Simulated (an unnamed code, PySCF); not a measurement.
Process, species as SMILES: NC=O -> [NH2] (NH2) + [CH]=O (the C-N bond at the site shown breaks; other sites are not compared here)
Structures are relaxed separately at B3LYP-D3(BJ)/def2-TZVP in the unnamed code, one conformer each, not searched for the lowest.
Geometry of the first species:
SMILES: O=CN
```xyz
6

N     -1.0698     0.1943     0.1075
C      0.2724     0.3136    -0.0479
O      1.0507    -0.6113    -0.0819
H     -1.4767    -0.7220     0.2042
H     -1.6667     1.0020     0.1281
H      0.5920     1.3678    -0.1427
```
Charge 0, spin multiplicity 1.

Wanted: bond dissociation energy (enthalpy at 298 K, with B3LYP-D3(BJ) rigid-rotor harmonic-oscillator terms from PySCF), in kcal/mol. Correlated levels leave the core frozen unless marked. Open shells are spin-unrestricted. Spin-orbit coupling is left out. No relativistic terms. Basis-set limits of correlation are two-point, X^-3; Hartree-Fock from the larger set. [CCSD(T)-MP2]/basis is that difference in the basis named.

From measured enthalpies of formation at 298 K: 101.4 kcal/mol (NC=O -46.3, CRC Handbook; [NH2] (NH2) 45.1, G2/97 table; [CH]=O 10.0, G2/97 table). It holds spin-orbit effects, and any other conformers, which the calculations lack, and core correlation, which the frozen-core levels lack. This is an older compilation, not checked against later work.

```csv
level,program,bond dissociation energy (kcal/mol),error against measurement
HF/aug-cc-pVTZ,unnamed code,70.2,-31.2
HF/cc-pVTZ,unnamed code,70.5,-30.9
B3LYP-D3(BJ)/def2-TZVPD,unnamed code + dftd3,96.9,-4.5
PBE0/STO-3G,unnamed code,99.7,-1.7
PBE0-D3(BJ)/def2-TZVP,unnamed code + dftd3,101.4,0.0
PBE0-D4/def2-TZVPD,unnamed code + dftd4,100.9,-0.5
r2SCAN0-D4/def2-TZVPD,unnamed code + dftd4,96.3,-5.1
HSE06-D3(BJ)/def2-TZVPD,unnamed code + dftd3,100.8,-0.6
wB97M-V/def2-TZVPD,unnamed code,100.6,-0.8
RPA@PBE/cc-pVTZ,unnamed code,89.2,-12.2
MP2/6-31G*,unnamed code,100.5,-0.9
MP2/cc-pVTZ,unnamed code,103.1,1.7
RI-MP2/aug-cc-pVTZ,unnamed code,103.6,2.2
SCS-MP2/aug-cc-pVDZ,unnamed code,96.2,-5.2
"RI-MP2/CBS(aug-cc-pVTZ,aug-cc-pVQZ)+[CCSD(T)-MP2]/aug-cc-pVTZ",unnamed code,99.5,-1.9
```
